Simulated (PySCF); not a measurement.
HLi, triplet, at the geometry of the source list (a higher spin typed on purpose: for a closed-shell molecule this is an excited state), atoms displaced at random by about 0.03 Å a coordinate.

PySCF was given this input:
```python
from pyscf import gto, scf, dft

mol = gto.Mole()
mol.atom = '''
    Li    0.42640148    0.07429171   -0.54951953
    H    -0.40867854   -0.11300910    0.51590449
'''
mol.basis = '6-31g'
mol.spin = 2
mol.verbose = 3
mol.build()

mf = dft.UKS(mol)
mf.xc = 'r2scan'
mf.kernel()
g = mf.nuc_grad_method()
grad = g.kernel()
```

Question: What Mulliken (on the basis functions themselves) charges in atom order does PySCF with R2SCAN/6-31G, gradient give?

Answer: Li1 -0.11, H2 0.11

Question: Predict the nuclear repulsion energy from R2SCAN/6-31G, gradient.

Answer: 1.1617 Eh

Question: Estimate the total energy that R2SCAN/6-31G, gradient returns for this input.

Answer: -7.9224 Eh

Question: Estimate the dipole moment that R2SCAN/6-31G, gradient returns for this input.

Answer: 4.18 D

These values belong to the state on which the SCF converged, which isn't shown to be the lowest.
